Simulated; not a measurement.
The input, for the program:

```yaml
crystal:
  periodic: [false, false, false]
  atoms:
    - {symbol: N, position_ang: [0.000000, -0.120105, 0.736487]}
    - {symbol: C, position_ang: [0.000000, 0.045249, -0.683644]}
    - {symbol: H, position_ang: [0.000000, 0.819260, 1.145797]}
    - {symbol: H, position_ang: [0.000000, -0.923448, -1.186229]}
    - {symbol: H, position_ang: [0.877260, 0.617008, -1.023851]}
    - {symbol: H, position_ang: [-0.877260, 0.617008, -1.023851]}
basis:
  gaussian: {orbitals: STO-3G}
magnetization: {spin_polarized: false, initial_magnetization: 1}
correlation: {method: fic_mrcisd_q_relaxed, electrons: valence, active_space: {window: {electrons: 11, orbitals: 8}}}
symmetry: c1
```

```sh
$ dft run in.yaml --threads 1 --pin off --events-out ev --progress --plain --max-ram 2393MiB
```

**Question.** One thing in this input was set wrong on purpose, beside settings that are merely unusual. What is the gravest fault, and what does the program do?

**Answer.** Unknown input key. How the run ends: refused.
```
Error: YAML parse error: error: line 14 column 1: unknown field `symmetry`, expected one of crystal, accuracy, basis, kpoints, hamiltonian, magnetization, projection, total_charge, correlation, batch, efield, external_charges, scf, relax, neb, saddle, md, ramp, phonons, dielectric, real_time, elastic, magnetic_configurations, gw, evaluate, workflow, output, checkpoint, execution
  --> <input>:14:1
   |
12 | magnetization: {spin_polarized: false, initial_magnetization: 1}
13 | correlation: {method: fic_mrcisd_q_relaxed, electrons: valence, a…
14 | symmetry: c1
   | ^ unknown field `symmetry`, expected one of crystal, accuracy, basis, kpoints, hamiltonian, magnetization, projection, total_charge, correlation, batch, efield, external_charges, scf, relax, neb, saddle, md, ramp, phonons, dielectric, real_time, elastic, magnetic_configurations, gw, evaluate, workflow, output, checkpoint, execution
```

Run time: the run behind this (6 atoms in its input) lasted 0.03 s of wall time on one thread of Arm Neoverse V1. The host was shared, and the program was a development build.
